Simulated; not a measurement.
**Structure relaxation of CuPt**

Method: DFT r2SCAN, scalar-relativistic, plane waves, PAW. Cutoff 500 eV, Γ-centred k mesh, Gaussian smearing, no spin polarisation in the final step.

The start puts CuPt on the rock salt structure type (Fm-3m, No. 225), with Cu in place of Na, Pt in place of Cl, at a guessed volume.

```
CELL_PARAMETERS angstrom
0.00000 2.42222 2.42222
2.42222 0.00000 2.42222
2.42222 2.42222 0.00000
ATOMIC_POSITIONS crystal
Cu 0.00000 0.00000 0.00000
Pt 0.50000 0.50000 0.50000
```

Steps on the 6×6×6 mesh (2 atoms). 3 of 4 steps are shown, and the free energy counts from the last. Trial steps that were taken back and renewals of the plane-wave basis can be among the rows.

| step | ΔF (meV/atom) | V (Å³/atom) | P (GPa) |
| --- | --- | --- | --- |
| 1 | 36.1 | 14.21 | 12.71 |
| 2 | 0.7 | 15.13 | 0.58 |
| 4 | 0.0 | 15.18 | 0.11 |

A final relaxation ran on a 20×20×20 mesh. The relaxed crystal, Fm-3m (No. 225):

Space group Fm-3m (No. 225). a = 4.953 Å, b = 4.953 Å, c = 4.953 Å, α = 90.00°, β = 90.00°, γ = 90.00°
```json
{"atom": "Cu", "site": "4a", "symmetry": "m-3m", "x": "0.0000", "y": "0.0000", "z": "0.0000"}
{"atom": "Pt", "site": "4b", "symmetry": "m-3m", "x": "0.5000", "y": "0.0000", "z": "0.0000"}
```

* Volume per atom: 15.19 Å³
* Density: 14.14 g/cm³
* Energy over the elements: 0.39 eV/atom
* Gap on the 20×20×20 mesh: 0 eV (a metal)

Energies over the elements count from the elements' standard structures at the same level, with no empirical corrections.

The final run used a 20×20×20 mesh on its 2-atom cell and 0.10 eV smearing. For metals, differences of a few meV/atom aren't resolved. Spin–orbit coupling is left out.

A structure relaxed within its symmetry needn't be a true minimum.

Cost: 3 runs of about 1.5 core-minutes in all, on Arm Neoverse V1 (shared hosts).